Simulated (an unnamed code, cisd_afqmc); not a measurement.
System: C2H4N, charge 0, doublet. C2H4N (SMILES C1C[N]1, doublet).
B3LYP-D3(BJ)/def2-TZVP minimum from the unnamed code:
```
C
H 1 1.0860
H 1 1.0860 2 114.31
N 1 1.4549 2 115.67 3 138.13
C 4 1.4549 1 60.86 2 111.23
H 5 1.0860 4 115.67 1 -111.23
H 5 1.0860 6 114.31 4 138.13
```
Charge 0, spin multiplicity 2.

Total energies in cc-pVDZ, 17 correlated electrons, 3 frozen orbitals. Radicals and triplets start from unrestricted determinants; spin-orbit coupling is neglected. Correlated methods leave the cores frozen. No relativity. AFQMC is phaseless with a CISD trial state; ± is one standard error, without the phaseless bias. Outlying blocks are dropped, and bars are widened where a walk drifts. Over all cases where full CI ran beside it in this data, AFQMC minus full CI had a median of +0.1 mEh and passed +0.4 mEh in a tenth of the cases.

| method | program | energy (Eh) | minus CCSDT(Q) (mEh) |
|---|---|---|---|
| HF | unnamed code | -132.43964 | 458.85 |
| MP2 | unnamed code | -132.84552 | 52.97 |
| CCSD | unnamed code | -132.88297 | 15.52 |
| CCSD(T) | unnamed code | -132.89672 | 1.77 |
| CCSDT(Q) | unnamed code | -132.89849 | 0.00 |
| AFQMC/CISD | cisd_afqmc | -132.8982 ± 0.0004 | 0.3 ± 0.4 |
